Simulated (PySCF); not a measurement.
Gas-phase reaction: C4H6 (cyclic) → 2 CH3 + 2 C

Method: PySCF energies plus ideal-gas RRHO corrections (1 bar). Table values come from the NASA 1993 polynomials. † marks an energy on the PBE0/def2-TZVP geometry and frequencies; other levels use their own. MP2 and CCSD(T) freeze the core. 6-31G* has spherical d functions here. Open shells (unrestricted): CH3 (multiplicity 2), C (multiplicity 3, electronic degeneracy 9); the rest are closed-shell singlets. Spin-orbit splitting is ignored; it lowers the true energy and changes the entropy of C. MP2 isn't extrapolated to the basis-set limit; its ΔH°(298 K) is 1577.9 kJ in def2-SVP and 1592.9 kJ in def2-TZVPP. CCSD(T) isn't extrapolated to the basis-set limit; its ΔH°(298 K) is 1509.8 kJ in def2-SVP and 1510.7 kJ in def2-TZVPP. The harmonic model lacks anharmonicity and excited electronic states, which grow with temperature; levels with a mode under 35 cm⁻¹ are left out. The table's entry may be an old estimate for C4H6 (cyclic) (not checked at source).

log10 K (1 bar standard state):

```
T (K)   table  CCSD(T)/def2-SVP†  CCSD(T)/def2-TZVPP†  HF/6-31G*  MP2/def2-TZVPP†
-----  ------  -----------------  -------------------  ---------  ---------------
500    -140.7             -134.3               -134.4      -85.1           -142.9
1000    -58.2              -54.9                -54.9      -29.9            -59.2
1600    -27.3              -25.2                -25.2       -9.2            -27.9
1800    -21.6              -19.7                -19.7       -5.4            -22.1
2000    -17.1              -15.3                -15.3       -2.3            -17.5
```
Ten kJ in ΔG° is worth 1.04 decades in K at 500 K and 0.26 at 2000 K.
